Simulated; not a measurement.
# Two structures, one formula

Two relaxed structures of C$_{2}$H$_{3}$S$_{2}$ (charge +1), singlet (PBE0-D4/def2-TZVP; forces vanish, vibrations not checked).

A:

| atom | x (Å) | y (Å) | z (Å) |
| --- | --- | --- | --- |
| C1 | -0.8496 | 0.3669 | -0.4014 |
| C2 | 0.1350 | 0.5903 | 0.4702 |
| S3 | 1.3317 | -0.5702 | -0.1346 |
| S4 | -0.2928 | -0.9650 | -1.4064 |
| H5 | -1.8010 | 0.8680 | -0.5355 |
| H6 | 0.3137 | 1.3029 | 1.2619 |
| H7 | 1.1630 | -1.5929 | 0.7458 |

B:

C1  (-0.302, -0.278, -0.605)
C2  (0.353, 0.270, 0.377)
S3  (1.681, -0.320, 1.288)
S4  (-0.929, -0.790, -1.961)
H5  (-1.968, -1.531, -1.476)
H6  (-0.008, 1.252, 0.697)
H7  (1.834, -1.484, 0.630)
(Å)

Basis: def2-TZVPP; cores frozen in the correlated methods. B3LYP uses VWN-RPA correlation.

Q: Which structure is lower at CCSD(T), and by how much? (Judge from chemistry; the value comes from the calculation.)

A: By the calculation: A, by 6.78 kcal/mol (electronic energy, against the other). By their contacts, A is C₂H₃S₂ ([CH]1[CH][SH][S]1), total charge +1 and B is C₂H₃S₂ ([SH][C][CH][SH]), total charge +1.

All methods give the same order:

```
   method  E(B) − E(A) (kcal/mol)
   PBE-D4                    4.58
r2SCAN-D4                    2.92
  PBE0-D4                    7.39
 B3LYP-D4                    1.73
  wB97M-V                    6.83
       HF                    1.71
      MP2                    9.95
     CCSD                    6.42
  CCSD(T)                    6.78
```

No T1 diagnostic of these runs exceeds 0.020.

Labels in which every atom is bracketed show which atoms are joined, not bond orders.

For scale, one of the runs: CCSD(T)/def2-TZVPP, 188 basis functions, launched by `dft run in.yaml --threads 2 --pin off --events-out ev --progress --plain --max-ram 4352MiB`. The run took 62 s on 2 CPU threads of an Arm Neoverse V1 (shared host), with 1.8 GiB of host memory at its peak.
